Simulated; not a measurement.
**Abstraction of H: C2H4Si + C3H3 → SiH3(CC) + C3H4**

Species: C2H4Si (ethynylsilane) `C#C[SiH3]`, singlet; C3H3 (cyclopropenyl radical) `[CH]1C=C1`, doublet; SiH3(CC), doublet; C3H4 (cyclopropene) `C1=CC1`, singlet. A radical takes H: the energy is the difference in strength between two C–H bonds in different surroundings.

Shapes, held fixed at every level: PBE0-D4/def2-TZVP. Programs: an electronic-structure code. The zero-point and thermal change to 298 K, harmonic and unscaled (PBE0-D4/def2-TZVP), is +5.1 kJ/mol.

| level | kind | ΔH(298 K) (kJ/mol) | core time (sum over the molecules) |
| --- | --- | --- | --- |
| HF/def2-SVP | Hartree–Fock | +100.8 | – |
| SPW92/def2-TZVPP | LDA | +150.4 | 11 s |
| PBE-D4/def2-TZVPP | GGA | +143.0 | 23 s |
| BHLYP-D4/def2-TZVPP | global hybrid | +149.1 | 29 s |
| r2SCAN0-D4/def2-TZVPP | global hybrid | +141.1 | 38 s |
| wB97X-V/def2-TZVPP | range-separated hybrid | +148.9 | 92 s |
| B2PLYP/def2-TZVPP | double hybrid | +147.1 | 32 s |

B2PLYP/def2-TZVPP gives ΔH(298 K) = +147.1 kJ/mol; the levels span +100.8 to +150.4. The median of the levels is +147.1. No measured value is set beside it here. Spin contamination: SiH3(CC) (⟨S²⟩ up to 1.16). Open shells run unrestricted. Core time is wall time times threads, on shared x86 and Arm servers, and rough.

Run times: 32 timed runs behind this (inputs of 6 to 7 atoms) took 0.2 to 88 s of wall time each (median 1.4 s), on 2 to 4 threads of AMD EPYC 9R45 or Arm Neoverse V1 (where recorded). Some hosts were shared with other jobs. The program was a development build.
